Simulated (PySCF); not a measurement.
H3Si, SMILES [SiH3] (connectivity only; charge and spin as stated), charge +1, multiplicity 1. Heavy atoms are numbered as in [SiH3:1]. Hydrogens are named by the atom that carries them.

Coordinates come from a B3LYP-D3(BJ)/def2-TZVPD optimisation. The spin state was assumed, not searched. The isomer is the one that the SMILES or the coordinates give; other isomers of the formula were not compared.

These are M06-2X/def2-TZVPD run with PySCF values and carry that method's errors.

Mulliken values depend strongly on the basis, most of all with diffuse functions as here. Atomic charges (e), one atom of each kind:

```csv
atom,IAO,Mulliken,meta-Löwdin
Si1 (SiH3),1.05,0.62,0.95
H on Si1,-0.02,0.13,0.02
```
